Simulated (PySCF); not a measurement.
Energy landscape of H3ClFGe (anion, charge -1), singlet: backside substitution at Ge, threefold axis kept. Scanned: Ge-F distance and Ge-Cl distance. Other coordinates (H-Ge-Cl angle, Ge-H length) were minimised at B3LYP/def2-SVPD.

Computed with PySCF with wB97X-V/aug-cc-pVDZ.

Energy in eV above the lowest grid point; x is the Ge-F distance (Å), y the Ge-Cl distance (Å).

| y \ x | 1.64 | 1.74 | 1.84 | 1.97 | 2.11 | 2.26 | 2.45 | 2.68 | 2.96 | 3.31 | 3.83 |
|---|---|---|---|---|---|---|---|---|---|---|---|
| 4.75 | 1.026 | 0.721 | 0.718 | 0.969 | 1.395 | 1.912 | 2.558 | 3.257 | 3.960 | 4.637 | 5.338 |
| 4.10 | 0.900 | 0.576 | 0.555 | 0.783 | 1.184 | 1.675 | 2.288 | 2.949 | 3.608 | 4.237 | 4.878 |
| 3.67 | 0.781 | 0.438 | 0.398 | 0.599 | 0.973 | 1.435 | 2.014 | 2.634 | 3.249 | 3.829 | 4.414 |
| 3.33 | 0.679 | 0.312 | 0.248 | 0.418 | 0.759 | 1.187 | 1.723 | 2.297 | 2.862 | 3.391 | 3.918 |
| 3.05 | 0.610 | 0.214 | 0.120 | 0.252 | 0.553 | 0.940 | 1.428 | 1.950 | 2.461 | 2.936 | 3.406 |
| 2.81 | 0.590 | 0.158 | 0.029 | 0.116 | 0.371 | 0.711 | 1.146 | 1.610 | 2.064 | 2.485 | 2.900 |
| 2.61 | 0.636 | 0.166 | 0.000 | 0.041 | 0.247 | 0.540 | 0.920 | 1.328 | 1.727 | 2.097 | 2.463 |
| 2.44 | 0.765 | 0.260 | 0.058 | 0.053 | 0.213 | 0.459 | 0.786 | 1.141 | 1.489 | 1.813 | 2.135 |
| 2.29 | 1.012 | 0.475 | 0.240 | 0.192 | 0.307 | 0.508 | 0.785 | 1.089 | 1.389 | 1.672 | 1.955 |
| 2.16 | 1.408 | 0.844 | 0.580 | 0.494 | 0.569 | 0.730 | 0.961 | 1.218 | 1.476 | 1.721 | 1.970 |
| 2.03 | 2.093 | 1.505 | 1.215 | 1.091 | 1.126 | 1.245 | 1.428 | 1.639 | 1.852 | 2.060 | 2.276 |

Points that lie below all their neighbours on the grid: x = 1.84, y = 2.61 (0.000 eV).
